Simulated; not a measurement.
A first try at a single point in a Gaussian basis of C6H4, SMILES C#CC=C=C=C, using the program's Python interface.

Script `run_energy.py`:
```python
"""Electronic structure of the C6H4 molecule."""

import json
import warnings

import dft as az
from ase import Atoms

warnings.simplefilter("ignore", az.DeckWarning)

atoms = Atoms(["C", "C", "C", "C", "C", "C", "H", "H", "H", "H"], positions=[
    (-2.8539, 1.0706, -0.3099),
    (-2.0362, 0.21, -0.0994),
    (-1.0635, -0.8159, 0.1515),
    (0.208, -0.5325, 0.1225),
    (1.459, -0.2542, 0.094),
    (2.7299, 0.0288, 0.065),
    (-3.5716, 1.8261, -0.4947),
    (-1.3868, -1.8255, 0.3649),
    (3.4622, -0.7625, 0.1489),
    (3.0529, 1.0552, -0.043),
])
c6h4 = az.Crystal.molecule_from_ase(atoms)

setup = (
    c6h4
    .basis(gaussian="6-31G*")
    .functional("pbe0")
)
outcome = setup.run(threads=1, pin="off")
summary = outcome.report

for key in ("converged", "free_energy_ev", "reference_energy_ev", "n_frozen", "n_occupied", "n_virtual"):
    print(f"{key:22s} {summary[key]}")

field = summary["mean_field"]
print("<S^2> =", round(abs(field["state"]["spin_squared"]), 4), " relativity:", field["relativity"])
print("passes:", field["passes"])
if "symmetry" in field:
    print("occupied orbitals by irrep:", field["symmetry"]["occupied"])
with open("c6h4.json", "w") as handle:
    json.dump({k: summary[k] for k in ("free_energy_ev", "reference_energy_ev", "n_occupied", "n_virtual")}, handle, indent=1)
```

```console
$ python run_energy.py
Traceback (most recent call last):
  File "run_energy.py", line 27, in <module>
    .basis(gaussian="6-31G*")
     ^^^^^
AttributeError: 'Crystal' object has no attribute 'basis'
$ echo $?
1
```

Why does it end like this?

The fault: settings are called on the crystal, without .calculation(). Mended:

```diff
--- before
+++ after
@@ -25,3 +25,3 @@
 setup = (
-    c6h4
+    c6h4.calculation()
     .basis(gaussian="6-31G*")
```

After the fix:

`python run_energy.py` gives:
```text
converged              True
free_energy_ev         -6274.387289121999
reference_energy_ev    -6274.387289121999
n_frozen               0
n_occupied             [20, 20]
n_virtual              [78, 78]
<S^2> = 0.0  relativity: none
passes: {'evaluations': 16, 'products': 13}
occupied orbitals by irrep: [{'A': 20}, {'A': 20}]
```

File `c6h4.json` afterwards:
```json
{
 "free_energy_ev": -6274.387289121999,
 "reference_energy_ev": -6274.387289121999,
 "n_occupied": [
  20,
  20
 ],
 "n_virtual": [
  78,
  78
 ]
}
```

Reading the output:
- Total energies depend on the basis set; only differences at equal settings carry meaning.
- The geometry is a force-field or estimated start, not a minimum of this method, and the basis set is short of its limit.
- It ran for 2.4 s on 1 thread of Arm Neoverse V2 (shared host), peak memory 0.24 GiB.

(Lines on the test bed's own set-up are left out of the output.)
